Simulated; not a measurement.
Input (B2GP-PLYP/def2-TZVPD):

Input:
```yaml
crystal:
  periodic: [false, false, false]
  atoms:
    - {symbol: C, position_ang: [1.32387517, -0.33985083, 0.00171701]}
    - {symbol: C, position_ang: [0.13350059, 0.54571857, -0.00149199]}
    - {symbol: N, position_ang: [-1.30429584, -0.04547649, -0.00059978]}
    - {symbol: H, position_ang: [1.36721107, -0.97230732, 0.90415822]}
    - {symbol: H, position_ang: [1.36821965, -0.97747849, -0.89702872]}
    - {symbol: H, position_ang: [0.12900011, 1.20414918, -0.88342468]}
    - {symbol: H, position_ang: [0.12801455, 1.20920228, 0.87663992]}
    - {symbol: H, position_ang: [-1.30375831, -0.68794311, 0.79374403]}
    - {symbol: H, position_ang: [-1.30287079, -0.69249357, -0.79124042]}
basis:
  gaussian:
    orbitals: def2-TZVPD
hamiltonian:
  xc: {name: B2GP-PLYP}
total_charge: -1
magnetization: {spin_polarized: false}
correlation: {electrons: outside_noble_gas}
```

Output:

```
WARN dft: RAYON_NUM_THREADS=4 ignored (pool sized by the plan → 4); use --threads N
Functional definition: B2GP-PLYP
integrals: 0.19 GiB planned
1169 factors; integrals over basis functions are off by at most 8.5e-4 eV
mean field: 0.74 GiB planned
mean field evaluation 1: about -3648.1440 eV, gradient 3.0e1 eV
mean field evaluation 2: about -3648.1451 eV, gradient 3.0e1 eV
mean field evaluation 4: about -3650.5885 eV, gradient 3.7e0 eV
mean field evaluation 8: about -3650.6298 eV, gradient 3.3e-1 eV
mean field evaluation 16: about -3650.6303 eV, gradient 2.0e-4 eV
mean field -3650.63029804 eV, -134.1581889667 hartree, gradient 4.5e-6 eV, S^2 0.000000; 0 other end points of the search recorded, 0 dependent functions left out
3 core orbitals not correlated
reference -3650.63042188 eV, -134.1581935179 hartree; 10, 10 occupied and 152, 152 virtual orbitals, 1169 factors
second order -18.43841001 eV of doubles, -0.00000000 eV of singles
Total energy: -3657.26824948 eV, -134.4021291831 hartree
```
